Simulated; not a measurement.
Input (RPA@PBE/def2-QZVPP):
A basis named .json is the Basis Set Exchange file of that set.

Input:
```yaml
crystal:
  periodic: [false, false, false]
  atoms:
    - {symbol: Pb, position_ang: [0.00000000, 0.00000000, 0.00000000]}
basis:
  gaussian:
    orbitals: def2-QZVPP.json
hamiltonian:
  xc: pbe
magnetization: {spin_polarized: true, initial_magnetization: 2}
correlation: {method: rpa, electrons: outside_noble_gas}
scf: {lower_state_search: full}
```

End of the output:

```
integrals: 0.03 GiB planned
493 factors; integrals over basis functions are off by at most 1.3e-4 eV
mean field: 0.18 GiB planned
mean field evaluation 1: about -5248.0641 eV, gradient 3.3e0 eV
mean field evaluation 2: about -5248.0618 eV, gradient 3.3e0 eV
mean field evaluation 4: about -5248.1313 eV, gradient 1.6e0 eV
mean field evaluation 8: about -5248.1435 eV, gradient 2.1e-3 eV
mean field evaluation 16: about -5248.1435 eV, gradient 1.7e-6 eV
mean field evaluation 32: about -5248.0651 eV, gradient 3.3e0 eV
mean field evaluation 64: about -5248.1435 eV, gradient 1.4e-2 eV
mean field -5248.14346912 eV, -192.8657151707 hartree, gradient 1.2e-6 eV, S^2 2.001575; 5 other end points of the search recorded, 0 dependent functions left out
9 core orbitals not correlated
reference -5219.75295661 eV, -191.8223830798 hartree; 3, 1 occupied and 70, 72 virtual orbitals, 493 factors
Total energy: -5222.70782310 eV, -191.9309724203 hartree
```
